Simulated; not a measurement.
Reaction (formal hydrolysis of a C–N bond): `NCC1CC1` + H₂O → `OCC1CC1` + NH₃

Calculated with an electronic-structure code (gas phase, PBE0-D4/def2-TZVP geometries, no zero-point term in ΔE). CCSD(T)/CBS adds triple-zeta CCSD(T) − MP2 to the extrapolated MP2 energy (def2 sets, frozen cores). This one scheme is used for every species. Functionals use def2-TZVPP. B3LYP here is the variant with VWN-RPA as its local correlation; programs differ in this. Each species was taken in one conformer, which may not be the lowest.

| level | ΔE (kcal/mol) | difference from CCSD(T)/CBS |
| --- | --- | --- |
| PBE-D4 | 1.6 | -1.0 |
| ωB97X-V | 1.3 | -1.3 |
| B2PLYP | 1.3 | -1.3 |
| r2SCAN | 1.0 | -1.6 |
| B3LYP | 0.7 | -1.9 |
| CCSD(T)/def2-TZVPP | 2.0 | -0.6 |
| HF/def2-QZVPP | 0.6 | -2.0 |
| MP2/def2-QZVPP | 3.1 | 0.5 |
| SCS-MP2/def2-QZVPP | 2.5 | -0.1 |
| CCSD/CBS(def2) | 2.5 | -0.1 |
| CCSD(T)/CBS | 2.6 | 0 |

Largest T1 diagnostic among the species: 0.009.

In def2-TZVPP, CCSD(T) changes the Hartree–Fock value by +1.4 kcal/mol (the triples alone add +0.1 kcal/mol) and MP2 changes it by +2.2 kcal/mol.

CCSD(T)/CBS has its own doubt, a few kJ/mol and more with outer-core shells, so smaller differences from it don't rank the levels.

Wall-clock times of runs on species here (3 to 14 atoms): PBE0-D4/def2-TZVPP single point (4 runs), 0.2 to 3 s each; CCSD(T)/def2-TZVPP single point (4 runs), 0.3 s to 4.1 min each. They ran on 2 to 4 threads of AMD EPYC 7R13 or Arm Neoverse V1 (where recorded). Some hosts were shared, and the program was a development build.
